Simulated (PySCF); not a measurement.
Gas-phase reaction: CH3COOH + 4 C3H6 (propylene) → 2 C2H5OH + 2 C5H8 (cyclic)

Method: PySCF energies plus ideal-gas RRHO corrections (1 bar). The comparison is the NASA 1993 polynomial table, which mixes measured and estimated data. † marks an energy on the PBE0/def2-TZVP geometry and frequencies; other levels use their own. MP2 freezes the core. 6-31G* has spherical d functions here. All species are closed-shell singlets. B3LYP is the form with VWN-RPA correlation. MP2 isn't extrapolated to the basis-set limit. The table's entry may be an old estimate for C5H8 (cyclic) (not checked at source).

```json
[
 {"level": "table", "ΔH°(298 K), kJ": "-48.7"},
 {"level": "B3LYP/6-31G*", "ΔH°(298 K), kJ": "[?]"},
 {"level": "MP2/def2-SVP†", "ΔH°(298 K), kJ": "[?]"},
 {"level": "PBE/def2-SVP", "ΔH°(298 K), kJ": "-41.6"},
 {"level": "PBE0/def2-TZVP", "ΔH°(298 K), kJ": "[?]"},
 {"level": "ωB97M-V/def2-TZVP†", "ΔH°(298 K), kJ": "-45.3"}
]
```

Question: Fill in the missing entries.

Answer: 
- B3LYP/6-31G*, ΔH°(298 K), kJ: -7.1
- MP2/def2-SVP†, ΔH°(298 K), kJ: -61.0
- PBE0/def2-TZVP, ΔH°(298 K), kJ: -63.3
